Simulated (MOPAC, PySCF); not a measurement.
C$_{5}$H$_{8}$, SMILES `C12(CC2)CC1`, neutral singlet in the gas phase. 

Z-matrix (Å, degrees):
```
C
C 1 1.4772
H 2 1.0831 1 118.53
H 2 1.0831 3 114.56 1 147.78
C 1 1.4772 2 62.23 3 -106.75
H 5 1.0831 1 118.53 2 106.75
H 5 1.0831 6 114.56 1 -147.78
C 1 1.4772 2 137.14 3 122.68
H 8 1.0831 1 118.53 2 -23.82
H 8 1.0831 9 114.56 1 -147.78
C 1 1.4772 2 137.14 3 23.82
H 11 1.0831 1 118.53 2 -122.68
H 11 1.0831 12 114.56 1 -147.78
```
Charge 0, spin multiplicity 1.

All levels are single points at this geometry (B3LYP-D3(BJ)/def2-TZVP); Pople sets use spherical d functions. Orbital energies aren't observables, and empty levels follow the basis.

```
level                            HOMO (eV)  LUMO (eV)  gap (eV)  dipole (D)  vertical IE, Delta-SCF (eV)
-------------------------------  ---------  ---------  --------  ----------  ---------------------------
B3LYP-D3(BJ)/def2-TZVP in PySCF      -7.50       1.53      9.03        0.00                         9.76
B3LYP/3-21G in PySCF                 -7.37       3.18     10.55        0.00                            –
B3LYP/6-311+G** in PySCF             -7.51       0.40      7.91        0.00                            –
BP86/6-31G* in PySCF                 -6.26       2.04      8.30        0.00                            –
PBE/6-31G* in PySCF                  -6.17       2.10      8.26        0.00                         9.35
HF/3-21G in PySCF                   -10.59       7.36     17.96        0.00                            –
HF/6-31G* in PySCF                  -10.44       7.03     17.47        0.00                         9.23
PM3 in MOPAC                        -11.18       2.84     14.02        0.00                            –
PM7 in MOPAC                        -11.15       2.41     13.57        0.00                            –
```
